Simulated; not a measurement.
How the elastic constant C11 of B20 (FeSi-type) RuSi moves with the method

No measured value is used here.

```json
[
 {"level (code)": "LDA", "value (GPa)": "337", "cell (Å³/atom)": "12.68"},
 {"level (code)": "PBE", "value (GPa)": "294", "cell (Å³/atom)": "13.28"},
 {"level (code)": "PBEsol", "value (GPa)": "331", "cell (Å³/atom)": "12.89"},
 {"level (code)": "r²SCAN", "value (GPa)": "323", "cell (Å³/atom)": "13.02"}
]
```

Each level is taken at its own relaxed cell. Cutoffs differ between the levels. The program's density-functional and Hartree–Fock values are scalar-relativistic unless marked +SOC, with PAW data made under PBE.

The program is an electronic-structure code.
